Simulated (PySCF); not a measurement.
# From one method to the next for AlSi (quartet), part 2 of 3

PySCF 2.14.0; each run moves one setting of the base script, with the edits that it forces. The steps go on from the part before.

## 3. Geometry optimisation

Variant 1 changes step after the SCF: cisd → optimize.

Contents of input.py:

```python
from pyscf import gto, scf
from pyscf.geomopt.geometric_solver import optimize

mol = gto.M(
    atom='Al 0 0 0; Si 0 0 2.31',
    basis='crenbl',
    ecp={'Al': 'crenbl', 'Si': 'crenbl'},
    charge=0,
    spin=3,
    symmetry=True,
    verbose=4,
)
mf = scf.ROHF(mol)
mf.kernel()
mol_eq = optimize(mf, maxsteps=30)
print('optimised geometry (angstrom)')
print(mol_eq.tostring('raw'))
print('orbital energies (hartree):', mf.mo_energy[..., max(0, mol.nelec[1]-3):mol.nelec[0]+3].round(4))
```

On the command line:

```bash
> OMP_NUM_THREADS=1 python input.py
```

The log of the run:

```text
[... 46 set-up lines left out, the same as in an earlier log ...]
init E= 0.573128683871656
HOMO (A1) = -0.0928050461181402  LUMO (E1y) = 0.0360426141971787
cycle= 1 E= -5.56760613079154  delta_E= -6.14  |g|= 0.281  |ddm|=  1.6
HOMO (E1y) = -0.153186250207014  LUMO (E1y) = 0.0434950632245598
cycle= 2 E= -5.5839376043351  delta_E= -0.0163  |g|= 0.0215  |ddm|= 0.311
HOMO (E1y) = -0.127279581018307  LUMO (E1y) = 0.0578097813515997
cycle= 3 E= -5.58523630484055  delta_E= -0.0013  |g|= 0.0103  |ddm|= 0.0735
HOMO (E1y) = -0.130368443539068  LUMO (E1y) = 0.0557027722320967
cycle= 4 E= -5.58595409129532  delta_E= -0.000718  |g|= 0.0088  |ddm|= 0.0501
HOMO (E1y) = -0.128020402155391  LUMO (E1y) = 0.0540168783097267
cycle= 5 E= -5.58664226846521  delta_E= -0.000688  |g|= 0.00755  |ddm|= 0.0594
HOMO (E1y) = -0.127419572626996  LUMO (E1y) = 0.0539135432658951
cycle= 6 E= -5.58718504449894  delta_E= -0.000543  |g|= 0.00564  |ddm|= 0.069
HOMO (E1y) = -0.127090808445824  LUMO (E1y) = 0.0529432265633587
cycle= 7 E= -5.58762311865861  delta_E= -0.000438  |g|= 0.00227  |ddm|= 0.109
HOMO (E1y) = -0.127324153317263  LUMO (E1y) = 0.0533937113276438
cycle= 8 E= -5.58766414427435  delta_E= -4.1e-05  |g|= 0.00101  |ddm|= 0.0488
HOMO (E1y) = -0.127163247385965  LUMO (E1y) = 0.0533466879015501
cycle= 9 E= -5.58766779101962  delta_E= -3.65e-06  |g|= 0.000366  |ddm|= 0.0119
HOMO (E1y) = -0.127073749875313  LUMO (E1y) = 0.053290311962786
cycle= 10 E= -5.58766787482606  delta_E= -8.38e-08  |g|= 0.000262  |ddm|= 0.00559
HOMO (E1y) = -0.127053822135314  LUMO (E1y) = 0.0532995640284801
cycle= 11 E= -5.5876682185465  delta_E= -3.44e-07  |g|= 2.37e-05  |ddm|= 0.00344
HOMO (E1y) = -0.127056984081805  LUMO (E1y) = 0.0532965592585821
cycle= 12 E= -5.58766822018863  delta_E= -1.64e-09  |g|= 9.01e-06  |ddm|= 0.000337
HOMO (E1y) = -0.127056823793987  LUMO (E1y) = 0.0532964231570074
cycle= 13 E= -5.58766822066353  delta_E= -4.75e-10  |g|= 4.77e-07  |ddm|= 0.000128
HOMO (E1y) = -0.127057000980986  LUMO (E1y) = 0.0532964648050081
Extra cycle  E= -5.58766822066428  delta_E= -7.53e-13  |g|= 2.14e-07  |ddm|= 2.21e-06
converged SCF energy = -5.58766822066428
Create scanner for <class 'pyscf.grad.rohf.Gradients'>
Create scanner for <class 'pyscf.scf.hf_symm.SymAdaptedROHF'>
input.py

Current date and time:

#|     Arguments passed to driver run_optimizer():      |#
logIni                    <dir>
maxiter                   30
----------------------------------------------------------
Custom engine selected.
Bonds will be generated from interatomic distances less than 1.20 times sum of covalent radii
6 internal coordinates being used (instead of 6 Cartesians)
Internal coordinate system (atoms numbered from 1):
Distance 1-2
Translation-X 1-2
Translation-Y 1-2
Translation-Z 1-2
Rotation-A 1-2
Rotation-B 1-2
Rotation-C 1-2
> ===== Optimization Info: ====
> Job type: Energy minimization
> Maximum number of optimization cycles: 30
> Initial / maximum trust radius (Angstrom): 0.100 / 0.300
> Convergence Criteria:
> Will converge when all 5 criteria are reached:
>  |Delta-E| < 1.00e-06
>  RMS-Grad  < 3.00e-04
>  Max-Grad  < 4.50e-04
>  RMS-Disp  < 1.20e-03
>  Max-Disp  < 1.80e-03
> === End Optimization Info ===

Geometry optimization cycle 1
Cartesian coordinates (Angstrom)
 Atom        New coordinates             dX        dY        dZ
  Al   0.000000   0.000000   0.000000    0.000000  0.000000  0.000000
  Si   0.000000   0.000000   2.310000    0.000000  0.000000  0.000000

WARN: Mole.unit (angstrom) is changed to Bohr

New geometry
   1 Al     0.000000000000   0.000000000000   0.000000000000 AA    0.000000000000   0.000000000000   0.000000000000 Bohr
   2 Si     0.000000000000   0.000000000000   2.310000000000 AA    0.000000000000   0.000000000000   4.365267347745 Bohr

******** <class 'pyscf.scf.hf.SymAdaptedROHF_Scanner'> ********
method = SymAdaptedROHF_Scanner
initial guess = minao
damping factor = 0
level_shift factor = 0
DIIS = <class 'pyscf.scf.diis.CDIIS'>
diis_start_cycle = 1
diis_space = 8
diis_damp = 0
SCF conv_tol = 1e-09
SCF conv_tol_grad = None
SCF max_cycles = 50
direct_scf = True
direct_scf_tol = 1e-13
num. doubly occ = 2  num. singly occ = 3
Freeze 0 electrons in irreps []
    7 free electrons in irreps A1 E1x E1y
Set gradient conv threshold to 3.16228e-05
init E= -5.58766822066428
HOMO (E1y) = -0.127057022217881  LUMO (E1y) = 0.0532964189906846
cycle= 1 E= -5.58766822066448  delta_E= -1.94e-13  |g|= 1.31e-07  |ddm|= 1.17e-06
HOMO (E1y) = -0.127057018426526  LUMO (E1y) = 0.0532964146139668
Extra cycle  E= -5.58766822066456  delta_E= -7.99e-14  |g|= 9.49e-08  |ddm|= 7.74e-07
converged SCF energy = -5.58766822066456

******** <class 'pyscf.grad.rhf.Gradients_Scanner'> for <class 'pyscf.scf.hf.SymAdaptedROHF_Scanner'> ********
unit = Eh/Bohr
--------------- SymAdaptedROHF_Scanner gradients ---------------
         x                y                z
0 Al     0.0000000000     0.0000000000     0.0438807169
1 Si     0.0000000000     0.0000000000    -0.0438807169
----------------------------------------------
cycle 1: E = -5.58766822066  dE = -5.58767  norm(grad) = 0.0620567
Step    0 : Gradient = 4.388e-02/4.388e-02 (rms/max) Energy = -5.5876682207
Hessian Eigenvalues: 5.00000e-02 5.00000e-02 5.00000e-02 ... 5.00000e-02 5.00000e-02 1.43026e-01

Geometry optimization cycle 2
Cartesian coordinates (Angstrom)
 Atom        New coordinates             dX        dY        dZ
  Al   0.000000   0.000000  -0.081177    0.000000  0.000000 -0.081177
  Si   0.000000   0.000000   2.391177    0.000000  0.000000  0.081177
New geometry
   1 Al     0.000000000000   0.000000000000  -0.081176510289 AA    0.000000000000   0.000000000000  -0.153401372194 Bohr
   2 Si     0.000000000000   0.000000000000   2.391176510289 AA    0.000000000000   0.000000000000   4.518668719939 Bohr

******** <class 'pyscf.scf.hf.SymAdaptedROHF_Scanner'> ********
method = SymAdaptedROHF_Scanner
initial guess = minao
damping factor = 0
level_shift factor = 0
DIIS = <class 'pyscf.scf.diis.CDIIS'>
diis_start_cycle = 1
diis_space = 8
diis_damp = 0
SCF conv_tol = 1e-09
SCF conv_tol_grad = None
SCF max_cycles = 50
direct_scf = True
direct_scf_tol = 1e-13
num. doubly occ = 2  num. singly occ = 3
Freeze 0 electrons in irreps []
    7 free electrons in irreps A1 E1x E1y
Set gradient conv threshold to 3.16228e-05
init E= -5.57389318222891
HOMO (E1y) = -0.126498961494268  LUMO (E1y) = 0.0431469168191606
cycle= 1 E= -5.59572906045452  delta_E= -0.0218  |g|= 0.0137  |ddm|= 0.11
HOMO (E1y) = -0.112081379096844  LUMO (E1y) = 0.0436926823744844
cycle= 2 E= -5.59588557029457  delta_E= -0.000157  |g|= 0.00692  |ddm|= 0.0483
HOMO (E1y) = -0.116305852173632  LUMO (E1y) = 0.0450209051223381
cycle= 3 E= -5.59594683653927  delta_E= -6.13e-05  |g|= 0.00259  |ddm|= 0.0258
HOMO (E1y) = -0.115692928303266  LUMO (E1y) = 0.0442991728000157
cycle= 4 E= -5.59595628371262  delta_E= -9.45e-06  |g|= 0.000436  |ddm|= 0.0077
HOMO (E1y) = -0.115530551904163  LUMO (E1y) = 0.0443949648981724
cycle= 5 E= -5.59595703446951  delta_E= -7.51e-07  |g|= 0.000234  |ddm|= 0.00215
HOMO (E1y) = -0.11548013145935  LUMO (E1y) = 0.0443358781178457
cycle= 6 E= -5.59595738671128  delta_E= -3.52e-07  |g|= 0.000121  |ddm|= 0.00149
HOMO (E1y) = -0.115445990186685  LUMO (E1y) = 0.0443408217453943
cycle= 7 E= -5.59595751974994  delta_E= -1.33e-07  |g|= 3.8e-05  |ddm|= 0.00144
HOMO (E1y) = -0.115451603519835  LUMO (E1y) = 0.044343620800955
cycle= 8 E= -5.59595752596877  delta_E= -6.22e-09  |g|= 6.89e-06  |ddm|= 0.000391
HOMO (E1y) = -0.115452504054538  LUMO (E1y) = 0.0443436421766137
cycle= 9 E= -5.59595752613278  delta_E= -1.64e-10  |g|= 1.79e-06  |ddm|= 6.82e-05
HOMO (E1y) = -0.115453044317463  LUMO (E1y) = 0.044344054160428
Extra cycle  E= -5.59595752613836  delta_E= -5.58e-12  |g|= 9.07e-07  |ddm|= 8.52e-06
converged SCF energy = -5.59595752613836

******** <class 'pyscf.grad.rhf.Gradients_Scanner'> for <class 'pyscf.scf.hf.SymAdaptedROHF_Scanner'> ********
unit = Eh/Bohr
--------------- SymAdaptedROHF_Scanner gradients ---------------
         x                y                z
0 Al     0.0000000000     0.0000000000     0.0129004017
1 Si     0.0000000000     0.0000000000    -0.0129004017
----------------------------------------------
cycle 2: E = -5.59595752614  dE = -0.00828931  norm(grad) = 0.0182439
Step    1 : Displace = 8.118e-02/8.118e-02 (rms/max) Trust = 1.000e-01 (=) Grad = 1.290e-02/1.290e-02 (rms/max) E (change) = -5.5959575261 (-8.289e-03) Quality = 1.231
Hessian Eigenvalues: 5.00000e-02 5.00000e-02 5.00000e-02 ... 5.00000e-02 5.00000e-02 1.00978e-01

Geometry optimization cycle 3
Cartesian coordinates (Angstrom)
 Atom        New coordinates             dX        dY        dZ
  Al  -0.000000   0.000000  -0.114979   -0.000000  0.000000 -0.033802
  Si  -0.000000   0.000000   2.424979   -0.000000  0.000000  0.033802
New geometry
   1 Al     0.000000000000   0.000000000000  -0.114978929295 AA    0.000000000000   0.000000000000  -0.217278686464 Bohr
   2 Si     0.000000000000   0.000000000000   2.424978929295 AA    0.000000000000   0.000000000000   4.582546034209 Bohr

******** <class 'pyscf.scf.hf.SymAdaptedROHF_Scanner'> ********
method = SymAdaptedROHF_Scanner
initial guess = minao
damping factor = 0
level_shift factor = 0
DIIS = <class 'pyscf.scf.diis.CDIIS'>
diis_start_cycle = 1
diis_space = 8
diis_damp = 0
SCF conv_tol = 1e-09
SCF conv_tol_grad = None
SCF max_cycles = 50
direct_scf = True
direct_scf_tol = 1e-13
num. doubly occ = 2  num. singly occ = 3
Freeze 0 electrons in irreps []
    7 free electrons in irreps A1 E1x E1y
Set gradient conv threshold to 3.16228e-05
init E= -5.58865591128777
HOMO (E1y) = -0.115458028058564  LUMO (E1y) = 0.040035594810221
cycle= 1 E= -5.596993163257  delta_E= -0.00834  |g|= 0.00542  |ddm|= 0.0432
HOMO (E1y) = -0.109488069626827  LUMO (E1y) = 0.0404476812372591
cycle= 2 E= -5.59701946975891  delta_E= -2.63e-05  |g|= 0.00257  |ddm|= 0.0191
HOMO (E1y) = -0.111202194339424  LUMO (E1y) = 0.0409765594751692
cycle= 3 E= -5.59702779195063  delta_E= -8.32e-06  |g|= 0.00108  |ddm|= 0.00974
HOMO (E1y) = -0.110938769008817  LUMO (E1y) = 0.040673805351993
cycle= 4 E= -5.59702935539008  delta_E= -1.56e-06  |g|= 0.00014  |ddm|= 0.00344
HOMO (E1y) = -0.110893396271365  LUMO (E1y) = 0.0407203795305593
cycle= 5 E= -5.59702940672476  delta_E= -5.13e-08  |g|= 6.33e-05  |ddm|= 0.000839
HOMO (E1y) = -0.110888444094711  LUMO (E1y) = 0.0407054499369396
cycle= 6 E= -5.59702942015208  delta_E= -1.34e-08  |g|= 2.81e-05  |ddm|= 0.000357
HOMO (E1y) = -0.110887382200475  LUMO (E1y) = 0.0407059464677815
cycle= 7 E= -5.59702942674992  delta_E= -6.6e-09  |g|= 1.13e-05  |ddm|= 0.00031
HOMO (E1y) = -0.110891404421115  LUMO (E1y) = 0.0407066601852508
cycle= 8 E= -5.5970294277067  delta_E= -9.57e-10  |g|= 2.59e-06  |ddm|= 0.000126
HOMO (E1y) = -0.110892163395296  LUMO (E1y) = 0.0407068619637525
Extra cycle  E= -5.59702942772209  delta_E= -1.54e-11  |g|= 1.32e-06  |ddm|= 8.86e-06
converged SCF energy = -5.59702942772209

******** <class 'pyscf.grad.rhf.Gradients_Scanner'> for <class 'pyscf.scf.hf.SymAdaptedROHF_Scanner'> ********
unit = Eh/Bohr
--------------- SymAdaptedROHF_Scanner gradients ---------------
         x                y                z
0 Al     0.0000000000     0.0000000000     0.0042179580
1 Si     0.0000000000     0.0000000000    -0.0042179580
----------------------------------------------
cycle 3: E = -5.59702942772  dE = -0.0010719  norm(grad) = 0.00596509
Step    2 : Displace = 3.380e-02/3.380e-02 (rms/max) Trust = 1.414e-01 (+) Grad = 4.218e-03/4.218e-03 (rms/max) E (change) = -5.5970294277 (-1.072e-03) Quality = 1.301
Hessian Eigenvalues: 5.00000e-02 5.00000e-02 5.00000e-02 ... 5.00000e-02 5.00000e-02 6.79619e-02

Geometry optimization cycle 4
Cartesian coordinates (Angstrom)
 Atom        New coordinates             dX        dY        dZ
  Al  -0.000000   0.000000  -0.131400   -0.000000  0.000000 -0.016421
  Si  -0.000000   0.000000   2.441400   -0.000000  0.000000  0.016421
New geometry
   1 Al     0.000000000000   0.000000000000  -0.131400249065 AA    0.000000000000   0.000000000000  -0.248310483432 Bohr
   2 Si     0.000000000000   0.000000000000   2.441400249065 AA    0.000000000000   0.000000000000   4.613577831177 Bohr

******** <class 'pyscf.scf.hf.SymAdaptedROHF_Scanner'> ********
method = SymAdaptedROHF_Scanner
initial guess = minao
damping factor = 0
level_shift factor = 0
DIIS = <class 'pyscf.scf.diis.CDIIS'>
diis_start_cycle = 1
diis_space = 8
diis_damp = 0
SCF conv_tol = 1e-09
SCF conv_tol_grad = None
SCF max_cycles = 50
direct_scf = True
direct_scf_tol = 1e-13
num. doubly occ = 2  num. singly occ = 3
Freeze 0 electrons in irreps []
    7 free electrons in irreps A1 E1x E1y
Set gradient conv threshold to 3.16228e-05
init E= -5.59328072998757
HOMO (E1y) = -0.110935075361438  LUMO (E1y) = 0.0386050859925432
cycle= 1 E= -5.59717099577588  delta_E= -0.00389  |g|= 0.00256  |ddm|= 0.0205
HOMO (E1y) = -0.10805542221219  LUMO (E1y) = 0.0388408791291167
cycle= 2 E= -5.59717719161686  delta_E= -6.2e-06  |g|= 0.00119  |ddm|= 0.00906
HOMO (E1y) = -0.108876915011096  LUMO (E1y) = 0.039091885464054
cycle= 3 E= -5.59717901602365  delta_E= -1.82e-06  |g|= 0.000529  |ddm|= 0.00455
HOMO (E1y) = -0.108747473482897  LUMO (E1y) = 0.0389434353258564
cycle= 4 E= -5.59717941359849  delta_E= -3.98e-07  |g|= 8.71e-05  |ddm|= 0.00173
HOMO (E1y) = -0.108729526218313  LUMO (E1y) = 0.038967559568952
cycle= 5 E= -5.59717944479857  delta_E= -3.12e-08  |g|= 4.72e-05  |ddm|= 0.000526
HOMO (E1y) = -0.108729465857834  LUMO (E1y) = 0.0389585800063212
cycle= 6 E= -5.59717945803924  delta_E= -1.32e-08  |g|= 2.27e-05  |ddm|= 0.000353
HOMO (E1y) = -0.108732493621589  LUMO (E1y) = 0.0389609494212789
cycle= 7 E= -5.59717946272932  delta_E= -4.69e-09  |g|= 6.43e-06  |ddm|= 0.000284
HOMO (E1y) = -0.108735247545318  LUMO (E1y) = 0.0389615921273335
cycle= 8 E= -5.59717946289113  delta_E= -1.62e-10  |g|= 1.28e-06  |ddm|= 4.63e-05
HOMO (E1y) = -0.1087356355417  LUMO (E1y) = 0.0389617265691628
Extra cycle  E= -5.59717946289434  delta_E= -3.21e-12  |g|= 5.9e-07  |ddm|= 4.94e-06
converged SCF energy = -5.59717946289434

******** <class 'pyscf.grad.rhf.Gradients_Scanner'> for <class 'pyscf.scf.hf.SymAdaptedROHF_Scanner'> ********
unit = Eh/Bohr
--------------- SymAdaptedROHF_Scanner gradients ---------------
         x                y                z
0 Al     0.0000000000     0.0000000000     0.0006855001
1 Si     0.0000000000     0.0000000000    -0.0006855001
----------------------------------------------
cycle 4: E = -5.59717946289  dE = -0.000150035  norm(grad) = 0.000969444
Step    3 : Displace = 1.642e-02/1.642e-02 (rms/max) Trust = 2.000e-01 (+) Grad = 6.855e-04/6.855e-04 (rms/max) E (change) = -5.5971794629 (-1.500e-04) Quality = 1.146
Hessian Eigenvalues: 5.00000e-02 5.00000e-02 5.00000e-02 ... 5.00000e-02 5.00000e-02 5.69167e-02

Geometry optimization cycle 5
Cartesian coordinates (Angstrom)
 Atom        New coordinates             dX        dY        dZ
  Al  -0.000000   0.000000  -0.134587   -0.000000  0.000000 -0.003187
  Si  -0.000000   0.000000   2.444587   -0.000000  0.000000  0.003187
New geometry
   1 Al     0.000000000000   0.000000000000  -0.134586929966 AA    0.000000000000   0.000000000000  -0.254332437582 Bohr
   2 Si     0.000000000000   0.000000000000   2.444586929966 AA    0.000000000000   0.000000000000   4.619599785327 Bohr

******** <class 'pyscf.scf.hf.SymAdaptedROHF_Scanner'> ********
method = SymAdaptedROHF_Scanner
initial guess = minao
damping factor = 0
level_shift factor = 0
DIIS = <class 'pyscf.scf.diis.CDIIS'>
diis_start_cycle = 1
diis_space = 8
diis_damp = 0
SCF conv_tol = 1e-09
SCF conv_tol_grad = None
SCF max_cycles = 50
direct_scf = True
direct_scf_tol = 1e-13
num. doubly occ = 2  num. singly occ = 3
Freeze 0 electrons in irreps []
    7 free electrons in irreps A1 E1x E1y
Set gradient conv threshold to 3.16228e-05
init E= -5.59643735093148
HOMO (E1y) = -0.108746130570347  LUMO (E1y) = 0.0385533112794992
cycle= 1 E= -5.59718353903738  delta_E= -0.000746  |g|= 0.000492  |ddm|= 0.00394
HOMO (E1y) = -0.108190288087786  LUMO (E1y) = 0.0386021422953735
cycle= 2 E= -5.59718377295491  delta_E= -2.34e-07  |g|= 0.000227  |ddm|= 0.00174
HOMO (E1y) = -0.108348188845299  LUMO (E1y) = 0.0386497838023171
cycle= 3 E= -5.59718383923834  delta_E= -6.63e-08  |g|= 0.000103  |ddm|= 0.000867
HOMO (E1y) = -0.10832308413698  LUMO (E1y) = 0.0386210617998726
cycle= 4 E= -5.59718385470121  delta_E= -1.55e-08  |g|= 1.87e-05  |ddm|= 0.00034
HOMO (E1y) = -0.108319915561876  LUMO (E1y) = 0.0386258919077825
cycle= 5 E= -5.59718385629779  delta_E= -1.6e-09  |g|= 1.05e-05  |ddm|= 0.000113
HOMO (E1y) = -0.108320191588872  LUMO (E1y) = 0.0386240036188018
cycle= 6 E= -5.59718385703615  delta_E= -7.38e-10  |g|= 4.86e-06  |ddm|= 8.62e-05
HOMO (E1y) = -0.108320937540332  LUMO (E1y) = 0.0386248202501607
Extra cycle  E= -5.59718385713636  delta_E= -1e-10  |g|= 3.44e-06  |ddm|= 1.81e-05
converged SCF energy = -5.59718385713636

******** <class 'pyscf.grad.rhf.Gradients_Scanner'> for <class 'pyscf.scf.hf.SymAdaptedROHF_Scanner'> ********
unit = Eh/Bohr
--------------- SymAdaptedROHF_Scanner gradients ---------------
         x                y                z
0 Al     0.0000000000     0.0000000000     0.0000464660
1 Si     0.0000000000     0.0000000000    -0.0000464660
----------------------------------------------
cycle 5: E = -5.59718385714  dE = -4.39424e-06  norm(grad) = 6.57128e-05
Step    4 : Displace = 3.187e-03/3.187e-03 (rms/max) Trust = 2.828e-01 (+) Grad = 4.647e-05/4.647e-05 (rms/max) E (change) = -5.5971838571 (-4.394e-06) Quality = 1.064
Hessian Eigenvalues: 5.00000e-02 5.00000e-02 5.00000e-02 ... 5.00000e-02 5.00000e-02 5.30587e-02

Geometry optimization cycle 6
Cartesian coordinates (Angstrom)
 Atom        New coordinates             dX        dY        dZ
  Al  -0.000000   0.000000  -0.134819   -0.000000  0.000000 -0.000232
  Si  -0.000000   0.000000   2.444819   -0.000000  0.000000  0.000232
New geometry
   1 Al     0.000000000000   0.000000000000  -0.134818642493 AA    0.000000000000   0.000000000000  -0.254770310798 Bohr
   2 Si     0.000000000000   0.000000000000   2.444818642493 AA    0.000000000000   0.000000000000   4.620037658543 Bohr

******** <class 'pyscf.scf.hf.SymAdaptedROHF_Scanner'> ********
method = SymAdaptedROHF_Scanner
initial guess = minao
damping factor = 0
level_shift factor = 0
DIIS = <class 'pyscf.scf.diis.CDIIS'>
diis_start_cycle = 1
diis_space = 8
diis_damp = 0
SCF conv_tol = 1e-09
SCF conv_tol_grad = None
SCF max_cycles = 50
direct_scf = True
direct_scf_tol = 1e-13
num. doubly occ = 2  num. singly occ = 3
Freeze 0 electrons in irreps []
    7 free electrons in irreps A1 E1x E1y
Set gradient conv threshold to 3.16228e-05
init E= -5.59712970785439
HOMO (E1y) = -0.108321518240295  LUMO (E1y) = 0.0385948434667746
cycle= 1 E= -5.59718387616823  delta_E= -5.42e-05  |g|= 3.56e-05  |ddm|= 0.000286
HOMO (E1y) = -0.108281780645517  LUMO (E1y) = 0.0385987281984671
cycle= 2 E= -5.59718387748191  delta_E= -1.31e-09  |g|= 1.63e-05  |ddm|= 0.000127
HOMO (E1y) = -0.10829318866588  LUMO (E1y) = 0.0386020659114181
cycle= 3 E= -5.59718387784346  delta_E= -3.62e-10  |g|= 7.92e-06  |ddm|= 6.1e-05
HOMO (E1y) = -0.108288950658877  LUMO (E1y) = 0.0385989434612042
Extra cycle  E= -5.59718387791028  delta_E= -6.68e-11  |g|= 5.79e-06  |ddm|= 4.07e-05
converged SCF energy = -5.59718387791028

******** <class 'pyscf.grad.rhf.Gradients_Scanner'> for <class 'pyscf.scf.hf.SymAdaptedROHF_Scanner'> ********
unit = Eh/Bohr
--------------- SymAdaptedROHF_Scanner gradients ---------------
         x                y                z
0 Al     0.0000000000     0.0000000000     0.0000006200
1 Si     0.0000000000     0.0000000000    -0.0000006200
----------------------------------------------
cycle 6: E = -5.59718387791  dE = -2.07739e-08  norm(grad) = 8.76763e-07
Step    5 : Displace = 2.317e-04/2.317e-04 (rms/max) Trust = 3.000e-01 (+) Grad = 6.200e-07/6.200e-07 (rms/max) E (change) = -5.5971838779 (-2.077e-08) Quality = 1.021
Hessian Eigenvalues: 5.00000e-02 5.00000e-02 5.00000e-02 ... 5.00000e-02 5.00000e-02 5.30587e-02
Converged! =D

    #| If this code has benefited your research, please support us by citing: |#
    #| Wang, L.-P.; Song, C.C. (2016) "Geometry optimization made simple with |#
    #| translation and rotation coordinates", J. Chem, Phys. 144, 214108.     |#
    #|                                     |#
optimised geometry (angstrom)
Al          0.00000000        0.00000000       -0.13481864
Si          0.00000000        0.00000000        2.44481864
orbital energies (hartree): [-0.616  -0.3689 -0.1408 -0.1271 -0.1271  0.0533  0.0533  0.1338]
```

Wall time 2.4 s (1 thread of Intel Xeon Platinum 8488C, shared host).

This run: at the starting geometry E(SCF) = -5.587668 Eh (no change), 13 cycles, optimised bond 2.580 Å in 6 steps; the optimisation lowers the energy by 0.259 eV.

Along the way:

```
step  energy from step 1 (hartree)
   1                      0.000000
   2                     -0.008289
   3                     -0.009361
   4                     -0.009511
   5                     -0.009516
   6                     -0.009516
```

The bond:

```
   bond  before (Å)  after (Å)  change (Å)
Al1–Si2       2.310      2.580      +0.270
```

[end of part 2 of 3]
